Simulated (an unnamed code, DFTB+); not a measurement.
**Worked example: C4H4O → C2H2O + C2H2**

Species: C4H4O `C#COC=C`, singlet; C2H2O (ethenone) `C=C=O`, singlet; C2H2 (acetylene) `C#C`, singlet. 

Shapes, held fixed at every level: PBE0-D4/def2-TZVP. Flexible molecules stand in one conformer, not always the lowest. Programs: unnamed code, DFTB+ 25.1. The zero-point and thermal change to 298 K, harmonic and unscaled (PBE0-D4/def2-TZVP), is -12.9 kJ/mol.

At CCSD(T)/CBS estimate; 1 Eh = 2625.50 kJ/mol:

| species | energy (Eh) |
| --- | --- |
| C4H4O | -229.657863 |
| C2H2O | -152.436400 |
| C2H2 | -77.227173 |

Work out ΔH(298 K) of the reaction at this level.


1. Products less reactants: (-152.436400) + (-77.227173) − [(-229.657863)] = -0.005710 Eh = -15.0 kJ/mol.
2. With the thermal change: -15.0 + (-12.9) = -27.9 kJ/mol.

Other levels give -46.4 (HF/def2-TZVPP) to -1.8 kJ/mol (PBE0/def2-SVP). No measured value is set beside it here. The CBS estimate extrapolates MP2 from def2-TZVPP and def2-QZVPP and adds CCSD(T) − MP2 in the triple-zeta set, cores frozen.
